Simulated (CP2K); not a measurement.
# CH2F2S (SMILES FC(F)S), step by step

Aim: a structure relaxation (GFN0-xTB), then a short trajectory (GFN0-xTB) of CH2F2S. 

Program for the calculation: CP2K 2026.2.

3 further runs of the same task are left out: 3 set aside as unsound or not needed.

## (1) The molecule

CH2F2S: 6 atoms, total charge 0, spin state singlet. SMILES: `FC(F)S`. Geometry: relaxed at GFN2-xTB. This is one conformer, not always the lowest. The run starts from this shape.

Bond lengths: F1–C2 1.335 Å, C2–F3 1.345 Å, C2–S4 1.839 Å, C2–H5 1.100 Å, S4–H6 1.333 Å. Angles: F1–C2–F3 107.6°, F1–C2–S4 109.4°, F3–C2–S4 110.7°, F1–C2–H5 109.2°, F3–C2–H5 108.7°, S4–C2–H5 111.1°, C2–S4–H6 93.5°.

## (2) A geometry optimisation at GFN0-xTB (run 1)

File mol.inp:

```
&FORCE_EVAL
   METHOD QS
   &DFT
      CHARGE 0
      MULTIPLICITY 1
      &QS
         METHOD XTB
         EPS_DEFAULT 1.0E-10
         &XTB
            GFN_TYPE 0
            CHECK_ATOMIC_CHARGES F
         &END
      &END
      &POISSON
         PERIODIC NONE
         POISSON_SOLVER ANALYTIC
      &END
      &SCF
         SCF_GUESS ATOMIC
         EPS_SCF 1.0E-06
         MAX_SCF 150
         ADDED_MOS 2
         &DIAGONALIZATION
            ALGORITHM STANDARD
         &END
         &MIXING
            METHOD DIRECT_P_MIXING
            ALPHA 0.4
         &END
         &SMEAR ON
            METHOD FERMI_DIRAC
            ELECTRONIC_TEMPERATURE [K] 300
         &END
      &END
      &PRINT
         &MOMENTS
            PERIODIC F
            REFERENCE COM
            MAX_MOMENT 1
         &END
         &MULLIKEN OFF
         &END
         &HIRSHFELD OFF
         &END
      &END
   &END
   &SUBSYS
      &CELL
         ABC [angstrom] 18.6 18.3 17.9
         PERIODIC NONE
      &END
      &COORD
         UNIT bohr
         F      1.9658821    -1.1354608     2.2397790
         C      0.7361617    -0.4275505     0.1537103
         F     -0.2663002    -2.5143373    -0.8937838
         S     -1.7550831     1.8448262     0.9968872
         H      2.0879962     0.4064612    -1.1879196
         H     -2.7686377     1.8260613    -1.3086542
      &END
      &TOPOLOGY
         &CENTER_COORDINATES
         &END
      &END
   &END
&END

&MOTION
   &GEO_OPT
      OPTIMIZER BFGS
      MAX_ITER 100
      MAX_FORCE 4.5E-04
      RMS_FORCE 3.0E-04
   &END
   &PRINT
      &TRAJECTORY
         &EACH
            GEO_OPT 1
         &END
      &END
      &FORCES ON
         &EACH
            GEO_OPT 1
         &END
      &END
      &RESTART OFF
      &END
      &RESTART_HISTORY OFF
      &END
   &END
&END

&GLOBAL
   PROJECT mol
   RUN_TYPE GEO_OPT
   PRINT_LEVEL LOW
&END
```

Command:

```console
$ OMP_NUM_THREADS=1 cp2k.psmp mol.inp > mol.out
```

What it wrote, cut to the lines that bear on the results:

```text
CP2K| version string:                                       CP2K version 2026.2
[...]
 GLOBAL| Method name                                                        CP2K
[...]
 GLOBAL| Run type                                                        GEO_OPT
[...]
                             - Atoms:                                          6
[...]
                             - Spherical basis functions:                     25
[...]
 Number of electrons:                                                         26
[...]
 ENERGY| Total FORCE_EVAL ( QS ) energy [hartree]            -14.197788577020113
[...]
 OPT| Step number                                                              0
[...]
 OPT| Total energy [hartree]                                      -14.1977885770
[...]
 OPT| Step number                                                              4
[...]
 OPT| Total energy [hartree]                                      -14.1984233914
[...]
 OPT| Step number                                                              5
[...]
 OPT| Total energy [hartree]                                      -14.1984247737
[...]
 ***                    GEOMETRY OPTIMIZATION COMPLETED                      ***
[...]
  Fermi energy:                                                -0.25097343990604
[...]
 TB_DIPOLE| Moment [Debye]          0.21356025       1.21060247      -1.50147887
 TB_DIPOLE| Derivative [a.u.]       0.00000000       0.00000000       0.00000000
 ENERGY| Total FORCE_EVAL ( QS ) energy [hartree]            -14.198424773662939
[...]
```

Run time: 0.24 s. Hardware: 1 thread of Arm Neoverse V2, shared host.

Step by step:

```tsv
step	energy from the first frame kept (eV)	largest force (eV/Å)
1	0.0000	0.4345
2	-0.0048	0.1917
3	-0.0057	0.0949
4	-0.0061	0.0316
5	-0.0061	0.0186
6	-0.0061	0.0186
```

After the run. Bond lengths: F1–C2 1.347 Å, C2–F3 1.353 Å, C2–S4 1.804 Å, C2–H5 1.088 Å, S4–H6 1.329 Å. Angles: F1–C2–F3 105.2°, F1–C2–S4 110.9°, F3–C2–S4 111.6°, F1–C2–H5 108.8°, F3–C2–H5 108.0°, S4–C2–H5 112.0°, C2–S4–H6 93.0°.

## (3) A short trajectory at GFN0-xTB (NVE dynamics) (run 2)

File molecule.xyz:

```xyz
6

F     10.523614     8.711743     9.881634
C      9.855627     9.124051     8.786414
F      9.341864     7.998396     8.238458
S      8.560704    10.300240     9.227031
H     10.566682     9.546910     8.080065
H      8.032059    10.281531     8.008219
```

File calc.py:

```python
import numpy as np
from ase.io import read
from ase.calculators.cp2k import CP2K
from ase import units
from ase.md.verlet import VelocityVerlet
from ase.md.velocitydistribution import MaxwellBoltzmannDistribution, Stationary, ZeroRotation

atoms = read("molecule.xyz")
atoms.set_cell([18.5, 18.3, 17.9])
atoms.center()
template = """
&FORCE_EVAL
 METHOD Quickstep
 &DFT
  &QS
   METHOD XTB
   EPS_DEFAULT 1.0E-10
   &XTB
    GFN_TYPE 0
    CHECK_ATOMIC_CHARGES F
   &END XTB
  &END QS
  # cluster boundary conditions
  &POISSON
   PERIODIC NONE
   POISSON_SOLVER ANALYTIC
  &END POISSON
  # self-consistent field
  &SCF
   SCF_GUESS ATOMIC
   EPS_SCF 1.0E-06
   MAX_SCF 150
   ADDED_MOS 2
   &DIAGONALIZATION
    ALGORITHM STANDARD
   &END DIAGONALIZATION
   &MIXING
    METHOD DIRECT_P_MIXING
    ALPHA 0.4
   &END MIXING
   &SMEAR ON
    METHOD FERMI_DIRAC
    ELECTRONIC_TEMPERATURE [K] 300
   &END SMEAR
  &END SCF
  # extra output
  &PRINT
   &MOMENTS
    PERIODIC F
    REFERENCE COM
    MAX_MOMENT 1
   &END MOMENTS
   &MULLIKEN OFF
   &END MULLIKEN
   &HIRSHFELD OFF
   &END HIRSHFELD
  &END PRINT
 &END DFT
 &SUBSYS
 &END SUBSYS
&END FORCE_EVAL
"""
calculator = CP2K(command="cp2k.psmp -s", label="qs", inp=template, basis_set=None, basis_set_file=None, potential_file=None, pseudo_potential=None, xc=None, cutoff=None, max_scf=None, charge=None, uks=False,
            force_eval_method=None, print_level="LOW", poisson_solver=None, stress_tensor=False)
atoms.calc = calculator
MaxwellBoltzmannDistribution(atoms, temperature_K=100, rng=np.random.default_rng(157))
Stationary(atoms)
ZeroRotation(atoms)
dyn = VelocityVerlet(atoms, timestep=0.25 * units.fs, trajectory="md.traj")
def report():
    print(f"{dyn.nsteps:4d} {atoms.get_potential_energy():16.6f} {atoms.get_kinetic_energy():10.6f} {atoms.get_temperature():8.1f}")
dyn.attach(report)
print("step   Epot/eV   Ekin/eV   T/K")
dyn.run(30)
```

Command:

```console
$ OMP_NUM_THREADS=1 python calc.py
```

What it wrote:

```text
calc.py:66: DeprecationWarning: Use thermalize_momenta
  MaxwellBoltzmannDistribution(atoms, temperature_K=100, rng=np.random.default_rng(157))
step   Epot/eV   Ekin/eV   T/K
   0      -386.358787   0.106309    137.1
   1      -386.358331   0.105856    136.5
   2      -386.356999   0.104529    134.8
   3      -386.354871   0.102409    132.0
   4      -386.352067   0.099614    128.4
   5      -386.348737   0.096294    124.2
   6      -386.345045   0.092614    119.4
   7      -386.341166   0.088745    114.4
   8      -386.337269   0.084858    109.4
   9      -386.333509   0.081106    104.6
  10      -386.330020   0.077624    100.1
  11      -386.326909   0.074518     96.1
  12      -386.324250   0.071861     92.7
  13      -386.322083   0.069694     89.9
  14      -386.320408   0.068017     87.7
  15      -386.319194   0.066798     86.1
  16      -386.318372   0.065970     85.1
  17      -386.317845   0.065436     84.4
  18      -386.317495   0.065077     83.9
  19      -386.317185   0.064758     83.5
  20      -386.316776   0.064341     83.0
  21      -386.316132   0.063690     82.1
  22      -386.315139   0.062691     80.8
  23      -386.313711   0.061259     79.0
  24      -386.311805   0.059353     76.5
  25      -386.309431   0.056983     73.5
  26      -386.306655   0.054214     69.9
  27      -386.303602   0.051172     66.0
  28      -386.300447   0.048030     61.9
  29      -386.297405   0.045003     58.0
  30      -386.294711   0.042323     54.6
```

qs.out, cut to the lines that bear on the results:

```text
CP2K| version string:                                       CP2K version 2026.2
[...]
 GLOBAL| Method name                                                        CP2K
[...]
 GLOBAL| Run type                                                   ENERGY_FORCE
[...]
 *** WARNING in qs_kind_types.F:2330 :: Information provided in the input ***
 *** file regarding BASIS for KIND <F> will be ignored!                   ***
 *** WARNING in qs_kind_types.F:2330 :: Information provided in the input ***
 *** file regarding BASIS for KIND <C> will be ignored!                   ***
 *** WARNING in qs_kind_types.F:2330 :: Information provided in the input ***
 *** file regarding BASIS for KIND <S> will be ignored!                   ***
 *** WARNING in qs_kind_types.F:2330 :: Information provided in the input ***
 *** file regarding BASIS for KIND <H> will be ignored!                   ***
[...]
                             - Atoms:                                          6
[...]
                             - Spherical basis functions:                     25
[...]
 Number of electrons:                                                         26
[...]
 ENERGY| Total FORCE_EVAL ( QS ) energy [hartree]            -14.198424773415935
[...]
  Fermi energy:                                                -0.25141611784073
[...]
 TB_DIPOLE| Moment [Debye]          0.35942958       1.03135112      -1.45752060
 TB_DIPOLE| Derivative [a.u.]       0.00000000       0.00000000       0.00000000
 EEQ| Molecular solver time[s]                                             0.000
[...]
 ENERGY| Total FORCE_EVAL ( QS ) energy [hartree]            -14.197075929105324
[...]
```

Run time: 0.95 s. Hardware: 1 thread of Arm Neoverse V2, shared host.

Step by step:

```tsv
step	potential energy change (eV)	largest force (eV/Å)	temperature (K)
0	0.0000	0.0186	137
2	0.0018	0.2843	135
4	0.0067	0.5342	128
6	0.0137	0.7405	119
8	0.0215	0.8951	109
10	0.0288	0.9936	100
12	0.0345	1.0346	93
14	0.0384	1.0187	88
16	0.0404	0.9495	85
18	0.0413	0.8357	84
20	0.0420	0.7314	83
22	0.0436	0.7463	81
24	0.0470	0.8510	77
26	0.0521	1.0311	70
28	0.0583	1.2401	62
30	0.0641	1.4281	55
```

## (4) Results

```
                                                  quantity         value
                  run 1, GFN0-xTB: total energy at the end  -14.19842 Eh
run 1, GFN0-xTB: dipole moment (from atomic charges alone)        1.94 D
                        run 1, GFN0-xTB: dispersion energy  -2.92 kJ/mol
       run 2, GFN0-xTB: potential energy of the last frame  -14.19607 Eh
```

In words: The dipole (run 1, GFN0-xTB) comes from point charges on the atoms alone, without atomic dipoles, so it is partial. The optimisation (run 1, GFN0-xTB) took 5 steps and changed the energy by -0.017 eV. 
